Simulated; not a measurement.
Results at the PBE0-D4/def2-TZVP geometry: HOMO energy (PBE/def2-TZVPP) -4.67 eV; size of the dipole moment (ωB97M-V/def2-TZVPP) 2.42 D; zero-point energy (PBE0-D4/def2-TZVP) 153.0 kJ/mol.

Q: Which molecule gave them?
A. `C=C(S)S`
B. `C1CSS1`
C. `O/C=C(/F)Cl`
D. `N=C1CC1=N`

A: B. The others give `O/C=C(/F)Cl`: -5.47, 0.75, 106.6; `N=C1CC1=N`: -5.67, 0.92, 176.0; `C=C(S)S`: -5.51, 1.20, 134.3.

Wall times of runs on species here: PBE0-D4/def2-TZVP vibrational analysis (4 runs), 1.8 to 2.1 min each. They ran on 2 threads of Arm Neoverse V1 or Arm Neoverse V2. Shared hosts; development build.
